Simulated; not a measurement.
The gradient vanishes at this geometry of OH2 (point group D∞h).

```xyz
3

O      0.0000     0.0000     0.0000
H      0.0000     0.0000     0.9354
H      0.0000     0.0000    -0.9354
```
Charge 0, spin multiplicity 1.

Is this stationary point a minimum or a saddle point for frozen-core MP2/cc-pVDZ, restricted as run? Give the evidence from the Hessian.

Saddle of order 2, 1734i, 1734i cm⁻¹. Harmonic wavenumbers (cm⁻¹): 1734i, 1734i, 4160, 4545. The lowest imaginary mode moves mainly H2, H3. Stepping along it and relaxing lowers the energy by 36.0 kcal/mol: the bonds are kept, in a shape that is bent, 102° (that point against this one: sorted bond angles differing by up to 78°), and the point group is then C2v (minimum).
